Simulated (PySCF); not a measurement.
# C6H10 (SMILES CC1CC=CC1) at 6 levels

Wanted: a comparison of 6 runs (B3LYP/6-31G*, M06-L/6-31G*, SVWN5/6-31G*, r2SCAN/6-31G*, revPBE/6-31G*, CCSD(T)/6-31G*) of C6H10. The job is set up through a Python script.

Program for the calculation: PySCF 2.14.0.

## 1. The system as given

C6H10 has 16 atoms, charge 0, and is taken as a singlet. As SMILES, `CC1CC=CC1`. The coordinates come from a GFN2-xTB relaxation. This is one conformer, not always the lowest.

Bond lengths: C1–C2 1.523 Å, C2–C3 1.545 Å, C3–C4 1.498 Å, C4–C5 1.320 Å, C2–C6 1.545 Å, C5–C6 1.498 Å, C1–H7 1.088 Å, C1–H8 1.088 Å, C1–H9 1.088 Å, C2–H10 1.094 Å, C3–H11 1.092 Å, C3–H12 1.094 Å, C4–H13 1.077 Å, C5–H14 1.077 Å, C6–H15 1.094 Å, C6–H16 1.092 Å. Some angles: C1–C2–C3 112.6°, C1–C2–C6 112.6°, C3–C2–C6 105.4°, C2–C3–C4 104.4°, C3–C4–C5 112.3°, C4–C5–C6 112.3°, C2–C6–C5 104.4°, C1–C2–H10 108.5°, C3–C2–H10 108.9°, C6–C2–H10 108.9°.

## 2. The energy at B3LYP/6-31G(d) (spherical functions) (run 1)

Contents of job.py:

```python
from pyscf import gto, dft

mol = gto.M(
    atom='''
C       -0.422130      -0.659780       1.719740
C        0.260110       0.169510       0.639740
C        0.985930      -0.703540      -0.407490
C        0.578620      -0.119610      -1.725220
C       -0.347840       0.811940      -1.595420
C       -0.738550       1.029860      -0.166090
H        0.308060      -1.259430       2.259790
H       -1.157420      -1.328750       1.276500
H       -0.929600      -0.014330       2.433970
H        0.989630       0.828940       1.118640
H        2.069420      -0.687110      -0.276250
H        0.665110      -1.747250      -0.343180
H        1.009180      -0.468150      -2.648760
H       -0.813940       1.364770      -2.393600
H       -1.768030       0.698120      -0.002620
H       -0.688570       2.084810       0.110250
''',
    max_memory=1860,
    verbose=3,
    charge=0,
    basis='6-31g*',
    spin=0,
)

mf = dft.RKS(mol, xc='b3lyp')
mf.grids.level = 5
mf.conv_tol = 1e-10
mf.kernel()
if not mf.converged:
    mf = mf.newton().run(mf.mo_coeff, mf.mo_occ)

e_tot = mf.e_tot
print('E(%s) = %.9f' % ('B3LYP', e_tot))
```

Command:

```
OMP_NUM_THREADS=1 python job.py
```

Output:

```text
converged SCF energy = -234.635554465562
E(B3LYP) = -234.635554466
```

It took 58 s on 1 thread of Intel Xeon at 2.70GHz, shared host; peak memory 0.55 GiB.

## 3. A single-point energy at M06-L/6-31G(d) (spherical functions) (run 2)

Contents of calc.py:

```python
from pyscf import gto, dft

system = gto.M(
    atom='''
C     -0.422130    -0.659780     1.719740
C      0.260110     0.169510     0.639740
C      0.985930    -0.703540    -0.407490
C      0.578620    -0.119610    -1.725220
C     -0.347840     0.811940    -1.595420
C     -0.738550     1.029860    -0.166090
H      0.308060    -1.259430     2.259790
H     -1.157420    -1.328750     1.276500
H     -0.929600    -0.014330     2.433970
H      0.989630     0.828940     1.118640
H      2.069420    -0.687110    -0.276250
H      0.665110    -1.747250    -0.343180
H      1.009180    -0.468150    -2.648760
H     -0.813940     1.364770    -2.393600
H     -1.768030     0.698120    -0.002620
H     -0.688570     2.084810     0.110250
''',
    verbose=3,
    max_memory=1860,
    spin=0,
    basis='6-31g*',
)

calc0 = dft.RKS(system)
calc0.xc = 'm06-l'
calc0.grids.level = 5
calc0.conv_tol = 1e-10
calc0.kernel()
if not calc0.converged:
    calc0 = calc0.newton().run(calc0.mo_coeff, calc0.mo_occ)

etot = calc0.e_tot
print('E = %.10f Eh' % etot)
```

Command:

```
OMP_NUM_THREADS=1 python calc.py
```

Output:

```text
converged SCF energy = -234.592888856505
E = -234.5928888565 Eh
```

Wall time 90 s (1 thread of Intel Xeon at 2.70GHz, shared host); peak memory 0.61 GiB.

## 4. A single-point energy at SVWN5/6-31G(d) (spherical functions) (run 3)

Contents of run.py:

```python
from pyscf import gto, dft

mol = gto.M(
    atom='''
C     -0.797710    -1.246804     3.249838
C      0.491537     0.320327     1.208933
C      1.863138    -1.329498    -0.770044
C      1.093433    -0.226030    -3.260193
C     -0.657322     1.534344    -3.014907
C     -1.395657     1.946153    -0.313865
H      0.582149    -2.379978     4.270384
H     -2.187207    -2.510974     2.412235
H     -1.756689    -0.027080     4.599537
H      1.870130     1.566470     2.113923
H      3.910637    -1.298450    -0.522037
H      1.256876    -3.301824    -0.648516
H      1.907074    -0.884675    -5.005431
H     -1.538124     2.579042    -4.523248
H     -3.341092     1.319256    -0.004951
H     -1.301209     3.939720     0.208342
''',
    unit='bohr',
    max_memory=1860,
    basis='6-31g*',
    verbose=4,
    charge=0,
)

ks = dft.RKS(mol)
ks.xc = 'svwn'
ks.grids.level = 5
ks.conv_tol = 1e-10
ks.kernel()
if not ks.converged:
    ks = ks.newton().run(ks.mo_coeff, ks.mo_occ)

e_tot = ks.e_tot
print('E(%s) = %.9f' % ('SVWN5', e_tot))
```

Command:

```
OMP_NUM_THREADS=1 python run.py
```

Output:

```text
PySCF version 2.14.0

[... 90 lines left out ...]
converged SCF energy = -232.409025610132
E(SVWN5) = -232.409025610
```

It took 39 s on 1 thread of Intel Xeon at 2.70GHz, shared host; peak memory 0.38 GiB.

Runs 4 to 5 aren't shown in full; the table further down has their settings and results.

## 5. The energy at CCSD(T)/6-31G(d) (spherical functions) (run 6)

Changes to run.py since step 4:

```diff
@@ -1,2 +1,2 @@
-from pyscf import gto, dft
+from pyscf import gto, scf, cc
 
@@ -21,18 +21,20 @@
 ''',
+    charge=0,
+    verbose=3,
+    basis='6-31g*',
+    max_memory=1860,
+    spin=0,
     unit='bohr',
-    max_memory=1860,
-    basis='6-31g*',
-    verbose=4,
-    charge=0,
 )
 
-ks = dft.RKS(mol)
-ks.xc = 'svwn'
-ks.grids.level = 5
-ks.conv_tol = 1e-10
-ks.kernel()
-if not ks.converged:
-    ks = ks.newton().run(ks.mo_coeff, ks.mo_occ)
+myscf = scf.RHF(mol)
+myscf.conv_tol = 1e-10
+myscf.kernel()
+if not myscf.converged:
+    myscf = myscf.newton().run(myscf.mo_coeff, myscf.mo_occ)
 
-e_tot = ks.e_tot
-print('E(%s) = %.9f' % ('SVWN5', e_tot))
+mycc = cc.CCSD(myscf, frozen=6)
+mycc.kernel()
+e_t = mycc.ccsd_t()
+e_tot = mycc.e_tot + e_t
+print(f'total energy: {e_tot:.8f} hartree')
```

Command:

```
OMP_NUM_THREADS=1 python run.py
```

Output:

```text
converged SCF energy = -233.010430874871
E(CCSD) = -233.8394379272331  E_corr = -0.8290070523624946
CCSD(T) correction = -0.0279044560021731
total energy: -233.86734238 hartree
```

Run time: 1.9 min. Hardware: 1 thread of Intel Xeon at 2.70GHz, shared host; peak memory 0.85 GiB.

## 6. All runs side by side

| run | level | integration grid | frozen core orbitals | energy (Eh) | dipole moment (D) of the reference | HOMO energy (eV) | LUMO energy (eV) | wall time |
| --- | --- | --- | --- | --- | --- | --- | --- | --- |
| 1 | B3LYP/6-31G* (spherical functions) | 5 | – | -234.635554 | 0.15 | -6.34 | 1.04 | 58 s |
| 2 | M06-L/6-31G* (spherical functions) | 5 | – | -234.592889 | 0.16 | -5.66 | 0.32 | 90 s |
| 3 | SVWN5/6-31G* (spherical functions) | 5 | – | -232.409026 | 0.21 | -5.49 | 0.00 | 39 s |
| 4 | r2SCAN/6-31G* (spherical functions) | 5 | – | -234.477862 | 0.18 | -5.65 | 0.34 | 81 s |
| 5 | revPBE/6-31G* (spherical functions) | 5 | – | -234.557143 | 0.18 | -5.37 | 0.23 | 63 s |
| 6 | CCSD(T)/6-31G* (spherical functions) | – | 6 | -233.867342 | 0.10 | -9.15 | 5.38 | 1.9 min |

## 7. What came out

| quantity | value |
| --- | --- |
| run 6: total energy | -233.86734 Eh |
| run 6: dipole moment (Hartree–Fock density) | 0.10 D |
| run 6: HOMO energy (Hartree–Fock orbitals) | -9.15 eV |
| run 6: LUMO energy (Hartree–Fock orbitals) | 5.38 eV |
| run 6: HOMO–LUMO gap (Hartree–Fock orbitals) | 14.53 eV |
| run 6: correlation energy (6 core orbitals frozen) | -856.9 mEh |
| run 6: (T) correction | -27.90 mEh |
| run 6: T1 diagnostic | 0.009 |

What this shows: Over runs 1, 2, 3, 4, 5 the dipole moment (its size) runs from 0.15 D (B3LYP/6-31G*) to 0.21 D (SVWN5/6-31G*). Over runs 1, 2, 3, 4, 5 the HOMO–LUMO gap runs from 5.48 eV (SVWN5/6-31G*) to 7.38 eV (B3LYP/6-31G*). Totals of different functionals can't be ranked against each other. All runs together took 7.4 min, the longest 1.9 min.
